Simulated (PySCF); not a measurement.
Screening by computed properties: pick the candidate that meets the target.

All species are isolated and taken at one optimised geometry, non-relativistic unless stated; the electronic structure was computed with PySCF and density fitting.

Dipoles, sizes and rotational constants follow the conformer. The torsions of the flexible species, by atom-mapped SMILES:
- `[CH2:1]=[CH:2][SiH2:3][C:4]([F:5])([F:6])[C:7]([CH3:8])([CH3:9])[CH3:10]`: C1–C2–Si3–C4 47°, C2–Si3–C4–F5 -164°, Si3–C4–C7–C8 -178°
- `[CH3:1][CH2:2]/[C:3]([F:4])=[P:5]\[CH2:6][S:7][CH3:8]`: C1–C2–C3–F4 72°, C3–P5–C6–S7 66°, P5–C6–S7–C8 61°
- `[CH3:1][CH2:2][N:3]([CH2:4][CH3:5])[CH2:6][CH3:7]`: C1–C2–N3–C4 62°, C2–N3–C4–C5 151°, C2–N3–C6–C7 -109°
- `[CH3:1][C:2]1=[C:3]([CH:4]([Cl:5])[Cl:6])[C@@H:7]2[CH:8]=[C:9]([F:10])[C@H:11]12`: C2–C3–C4–Cl5 -115°
- `[CH3:1][Si:2]([CH3:3])([CH2:4][F:5])[O:6][SiH2:7][NH:8][SiH3:9]`: C1–Si2–C4–F5 61°, C1–Si2–O6–Si7 -58°, Si2–O6–Si7–N8 -45°, O6–Si7–N8–Si9 178°
- `[CH3:1][C@@H:2]([F:3])[S+:4]([CH3:5])[CH3:6]`: C1–C2–S4–C5 -175°
- `[CH2:1]=[C:2]([CH:3]([F:4])[F:5])[Si@@H:6]([CH3:7])[CH2:8][CH2:9][CH3:10]`: C1–C2–C3–F4 18°, C1–C2–Si6–C7 139°, C2–Si6–C8–C9 57°, Si6–C8–C9–C10 -179°

Problem. Wanted: HOMO–LUMO gap below 5 eV (PBE0/pcSseg-1) and dipole moment below 2.1 D (PBE0/pcSseg-1), at GFN2-xTB geometries. Which candidate meets both?
A. `C=C1C=C1`
B. `CCN(CC)CC`
C. `CC/C(F)=P\CSC`
D. `C=C[SiH2]C(F)(F)C(C)(C)C`

Solution. C. Computed values:
| species | HOMO–LUMO gap | dipole moment |
| --- | --- | --- |
| CC/C(F)=P\CSC | 4.84 eV | 1.48 D |
| C=C1C=C1 | 5.55 eV | 1.95 D |
| C=C[SiH2]C(F)(F)C(C)(C)C | 7.03 eV | 2.31 D |
| CCN(CC)CC | 7.18 eV | 0.67 D |

Problem. Wanted: HOMO energy below -7.9 eV (PBE0/pcSseg-1) and smallest rotational constant above 1.7 GHz (GFN2-xTB), at GFN2-xTB geometries. Which candidate meets both?
A. `CC1=C(C(Cl)Cl)[C@@H]2C=C(F)[C@H]12`
B. `C=C(C(F)F)[Si@@H](C)CCC`
C. `CCN(CC)CC`
D. `C[Si](C)(CF)O[SiH2]N[SiH3]`
E. `C[C@@H](F)[S+](C)C`
F. `C=C[SiH2]C(F)(F)C(C)(C)C`
G. `C=C1C=C1`

Solution. E. Computed values:
```
                           species  HOMO energy  smallest rotational constant
                C[C@@H](F)[S+](C)C    -14.34 eV                     1.946 GHz
           C=C(C(F)F)[Si@@H](C)CCC     -7.93 eV                     0.609 GHz
          C=C[SiH2]C(F)(F)C(C)(C)C     -7.82 eV                     0.793 GHz
        C[Si](C)(CF)O[SiH2]N[SiH3]     -7.56 eV                     0.376 GHz
CC1=C(C(Cl)Cl)[C@@H]2C=C(F)[C@H]12     -7.12 eV                     0.478 GHz
                          C=C1C=C1     -6.10 eV                     5.798 GHz
                         CCN(CC)CC     -5.72 eV                     1.366 GHz
```

Time and hardware: 8 timed runs behind this (PBE0/pcSseg-1 NMR shielding; inputs of 8 to 24 atoms) needed 4.2 s to 1.9 min of wall time each (median 59 s), on one thread of Arm Neoverse N1 or Arm Neoverse V1 (where recorded). Some hosts were shared with other jobs.
